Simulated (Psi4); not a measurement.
# C2H4O (acetaldehyde): PBE0/cc-pVDZ (sweep point 3)

What is the vertical electron affinity of C2H4O (acetaldehyde) at PBE0/cc-pVDZ (sweep point 3)? 

The calculation is run with Psi4 1.11.

4 further runs of the same task are left out: 4 set aside as unsound or not needed.

## 1. Starting point

The species is C2H4O (7 atoms), meant as a singlet with charge 0. SMILES: `CC=O`. The coordinates come from a PBE0-D4/def2-TZVP relaxation.

Bond lengths: C1–C2 1.494 Å, C2–O3 1.200 Å, C1–H4 1.095 Å, C1–H5 1.089 Å, C1–H6 1.095 Å, C2–H7 1.113 Å. Angles: C1–C2–O3 124.8°, C1–C2–H7 115.0°, O3–C2–H7 120.2°, C2–C1–H4 109.4°, C2–C1–H5 110.9°, C2–C1–H6 109.4°, H4–C1–H5 110.2°, H4–C1–H6 106.5°, H5–C1–H6 110.2°.

## 2. A single-point energy at PBE0/cc-pVDZ (sweep point 3)

File c2h4o.dat:

```
memory 1.6 GB

molecule mol {
  C     -0.94461740     0.60278484    -0.48411004
  C      1.26226146    -0.79967540     0.58180888
  O      2.94653656    -1.68743094    -0.64955556
  H     -2.69652580    -0.34224830     0.07866930
  H     -0.82403397     0.71461883    -2.53548334
  H     -1.01168378     2.50201629     0.33279967
  H      1.26806292    -0.99006531     2.67590888
  units au
  symmetry c1
}

set globals {
  basis cc-pVDZ
  reference rks
  puream true
  scf_type pk
  dft_radial_points 35
  dft_spherical_points 110
}

result, w = energy('pbe0', return_wfn=True)
```

Started as:

```
psi4 -i c2h4o.dat -o c2h4o.out -n 1
```

c2h4o.out:

```text
[...]
  Running in c1 symmetry.
[...]
  Nuclear repulsion =   69.998184096392080
[...]
  Multiplicity = 1
[...]
  Nalpha       = 12
  Nbeta        = 12
[...]
    Number of basis functions: 62
[...]
   @RKS iter   1:  -153.47621531713017   -3.37264e-01   9.92529e-03 DIIS/ADIIS
[...]
   @RKS iter   8:  -153.65957396010978   -6.01299e-08   7.92714e-07 DIIS
[...]
    Orbital Energies [Eh]
    ---------------------
    Doubly Occupied:
       1A    -19.215179     2A    -10.323200     3A    -10.242552
       4A     -1.081442     5A     -0.778382     6A     -0.596163
       7A     -0.494187     8A     -0.459202     9A     -0.450754
      10A     -0.409175    11A     -0.377558    12A     -0.265022
[...]
  @RKS Final Energy:  -153.65957396010978
   => Energetics <=
    Nuclear Repulsion Energy =             69.9981840963920803
    One-Electron Energy =                -346.6898041269851092
    Two-Electron Energy =                 138.7734175359461801
    DFT Exchange-Correlation Energy =     -15.7413714654629349
    Empirical Dispersion Energy =           0.0000000000000000
    VV10 Nonlocal Energy =                  0.0000000000000000
    Total Energy =                       -153.6595739601097819
[...]
 Multipole Moments:
 ------------------------------------------------------------------------------------
     Multipole            Electronic (a.u.)      Nuclear  (a.u.)        Total (a.u.)
 ------------------------------------------------------------------------------------
 L = 1.  Multiply by 2.5417464519 to convert [e a0] to [Debye]
 Dipole X            :          2.9439071           -3.7623327           -0.8184256
 Dipole Y            :         -1.7191711            2.1694872            0.4503161
 Dipole Z            :         -0.2767709            0.6630046            0.3862337
 Magnitude           :                                                    1.0108321
[...]
```

It took 4.2 s on 1 thread of Intel Xeon at 2.70GHz, shared host; peak memory 0.28 GiB.

## 3. The doublet anion, same level

File calc.inp:

```
memory 1600 MB

molecule molecule1 {
  -1 2
  C     -0.94461740     0.60278484    -0.48411004
  C      1.26226146    -0.79967540     0.58180888
  O      2.94653656    -1.68743094    -0.64955556
  H     -2.69652580    -0.34224830     0.07866930
  H     -0.82403397     0.71461883    -2.53548334
  H     -1.01168378     2.50201629     0.33279967
  H      1.26806292    -0.99006531     2.67590888
  units au
  symmetry c1
}

set {
  basis                cc-pVDZ
  reference            uks
  puream               true
  scf_type             pk
  dft_radial_points    35
  dft_spherical_points 110
  maxiter              100
}

e, wfn = energy('pbe0', return_wfn=True)
```

Started as:

```
psi4 -i calc.inp -o calc.out -n 1
```

calc.out:

```text
[...]
  Running in c1 symmetry.
[...]
  Nuclear repulsion =   69.998184096392080
[...]
  Multiplicity = 2
[...]
  Nalpha       = 13
  Nbeta        = 12
[...]
    Number of basis functions: 62
[...]
   @UKS iter   1:  -153.20510021173584   -6.61490e-02   1.34841e-02 ADIIS/DIIS
[...]
   @UKS iter  10:  -153.57574160894987   -5.10363e-08   8.97288e-07 DIIS
[...]
   @S^2 Observed:                7.536314787E-01
[...]
    Orbital Energies [Eh]
    ---------------------
    Alpha Occupied:
       1A    -18.870071     2A    -10.002977     3A     -9.968753
       4A     -0.759929     5A     -0.518914     6A     -0.317064
       7A     -0.221822     8A     -0.211205     9A     -0.168564
      10A     -0.133844    11A     -0.103523    12A      0.032920
      13A      0.178639
    Alpha Virtual:
      14A      0.276838    15A      0.319493    16A      0.329709
      17A      0.351745    18A      0.491307    19A      0.517624
      20A      0.683725    21A      0.697007    22A      0.753162
      23A      0.769473    24A      0.824212    25A      0.861832
[...]
  @UKS Final Energy:  -153.57574160894987
   => Energetics <=
    Nuclear Repulsion Energy =             69.9981840963920803
    One-Electron Energy =                -353.5896236301751969
    Two-Electron Energy =                 146.0240643707101071
    DFT Exchange-Correlation Energy =     -16.0083664458768702
    Empirical Dispersion Energy =           0.0000000000000000
    VV10 Nonlocal Energy =                  0.0000000000000000
    Total Energy =                       -153.5757416089498690
[...]
 Multipole Moments:
 ------------------------------------------------------------------------------------
     Multipole            Electronic (a.u.)      Nuclear  (a.u.)        Total (a.u.)
 ------------------------------------------------------------------------------------
 L = 1.  Multiply by 2.5417464519 to convert [e a0] to [Debye]
 Dipole X            :          3.1713435           -3.7623327           -0.5909892
 Dipole Y            :         -1.8082460            2.1694872            0.3612412
 Dipole Z            :         -0.7877394            0.6630046           -0.1247348
 Magnitude           :                                                    0.7037913
[...]
```

It took 4.2 s on 1 thread of Intel Xeon at 2.70GHz, shared host; peak memory 0.28 GiB.

## 4. Results

At PBE0/cc-pVDZ (sweep point 3):

| quantity | value |
| --- | --- |
| singlet C2H4O: total energy | -153.65957 Eh |
| singlet C2H4O: dipole moment | 2.57 D |
| singlet C2H4O: HOMO energy | -7.21 eV |
| singlet C2H4O: LUMO energy | -0.31 eV |
| singlet C2H4O: HOMO–LUMO gap | 6.90 eV |
| doublet anion: total energy | -153.57574 Eh |
| doublet anion: HOMO energy (highest over α and β) | 4.86 eV |
| doublet anion: LUMO energy (lowest over α and β) | 7.53 eV |
| doublet anion: ⟨S²⟩ | 0.754 |
| vertical electron affinity (to the doublet anion) | -2.281 eV |

The anion lies 2.28 eV (53 kcal/mol) above the neutral: the electron isn't bound at this level, and such a value depends on the basis. Without diffuse functions anions come out too high. The HOMO (doublet anion) lies at positive energy, 4.86 eV; only total energies tell whether the electron is bound.
